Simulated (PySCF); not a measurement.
## What builds the electron affinity along group 16

All values are computed (PySCF 2.14, energy differences of UHF-based or UKS calculations, no spin-orbit coupling). Each column adds one step, in eV (sums use unrounded values): valence MP2, valence CCSD, valence triples, then the next inner shell at CCSD(T) (S 2s 2p, Se 3s 3p 3d, Te 4s 4p 4d, Po 5s 5p 5d). References (photodetachment measurements) marked * lie between the lowest fine-structure levels; the others compare directly ((s) semi-empirical, (t) theoretical).

| element | UHF | + MP2 | + CCSD | + (T) | + inner shell | sum | reference |
| --- | --- | --- | --- | --- | --- | --- | --- |
| S [Ne] 3s2 3p5 → [Ne] 3s2 3p4 (x2c-TZVPPall with one added diffuse shell each of s, p, d type, spin-free X2C) | 0.874 | 1.002 | -0.067 | 0.074 | 0.000 | 1.883 | 2.077 * |
| Se [Ar] 3d10 4s2 4p5 → [Ar] 3d10 4s2 4p4 (x2c-TZVPPall with one added diffuse shell each of s, p, d type, spin-free X2C) | 0.929 | 0.874 | -0.019 | 0.062 | 0.011 | 1.857 | 2.021 * |
| Te [Kr] 4d10 5s2 5p5 → [Kr] 4d10 5s2 5p4 (x2c-TZVPPall with one added diffuse shell each of s, p, d, f type, spin-free X2C) | 1.076 | 0.769 | 0.007 | 0.057 | 0.016 | 1.924 | 1.971 * |
| Po [Xe] 4f14 5d10 6s2 6p5 → [Xe] 4f14 5d10 6s2 6p4 (x2c-TZVPPall with one added diffuse shell each of s, p, d, f type, spin-free X2C) | 0.932 | 0.765 | 0.018 | 0.061 | 0.031 | 1.807 | n/a |

What remains against the references is mostly basis incompleteness and, for starred values, spin-orbit coupling.

These are valence bases, so the inner-shell step is incomplete.
